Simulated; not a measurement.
Input file:

```yaml
crystal:
  periodic: [false, false, false]
  atoms:
    - {symbol: N, position_ang: [0.000000, 0.000000, 0.000000]}
    - {symbol: H, position_ang: [0.590343, 0.592302, 0.590214]}
    - {symbol: H, position_ang: [-0.592921, -0.588246, 0.591684]}
    - {symbol: H, position_ang: [-0.588983, 0.589598, -0.594267]}
    - {symbol: H, position_ang: [0.591561, -0.593654, -0.587631]}
basis:
  gaussian: {orbitals: 6-31G}
total_charge: 1
magnetization: {spin_polarized: false}
correlation: {method: ccsdt_q, electrons: outside_noble_gas}
```

```sh
$ dft run in.yaml --threads 1 --pin off --events-out ev --progress --plain --max-ram 2393MiB
```

Question: Roughly how long does this take on 1 thread of AMD EPYC 7R43, shared host, and how much host memory?

Answer: 0.48 s wall and 0.14 GiB.

```
402 factors; integrals over basis functions are off by at most 2.2e-8 eV
mean field evaluation 1: about -1534.4401 eV, gradient 4.3e1 eV
mean field evaluation 2: about -1534.4369 eV, gradient 4.3e1 eV
mean field evaluation 4: about -1537.8764 eV, gradient 1.2e0 eV
mean field evaluation 8: about -1537.8800 eV, gradient 1.5e-6 eV
mean field evaluation 16: about -1537.8800 eV, gradient 9.1e-2 eV
mean field -1537.88003739 eV, -56.5160489614 hartree, gradient 1.1e-6 eV, S^2 0.000000; 0 other end points of the search recorded, 0 dependent functions left out
1 core orbitals not correlated: weight in the atoms' cores, before any rotation towards them, 1.000 or more for the frozen orbitals, at most 0.000 for the correlated occupied ones
reference -1537.88003739 eV, -56.5160489614 hartree; 4, 4 occupied and 12, 12 virtual orbitals, 402 factors
second order -3.19804904 eV of doubles, -0.00000000 eV of singles
cycle   1  -3.45621817 eV  change   -2.6e-1 eV  update   3.9e-2
cycle   2  -3.63364599 eV  change   -1.8e-1 eV  update   1.5e-2
cycle   3  -3.64828274 eV  change   -1.5e-2 eV  update   3.5e-3
cycle   4  -3.64785298 eV  change    4.3e-4 eV  update   9.0e-4
cycle   5  -3.64823562 eV  change   -3.8e-4 eV  update   2.2e-4
cycle   6  -3.64826517 eV  change   -3.0e-5 eV  update   6.2e-5
cycle   7  -3.64827914 eV  change   -1.4e-5 eV  update   1.1e-5
cycle   8  -3.64828486 eV  change   -5.7e-6 eV  update   2.1e-6
cycle   9  -3.64828553 eV  change   -6.8e-7 eV  update   4.9e-7
perturbative correction -0.00724953 eV, -0.0002664153 hartree
Total energy: -1541.53557245 eV, -56.6503873973 hartree
```

For the same geometry and basis full CI lies 0.0 meV lower.
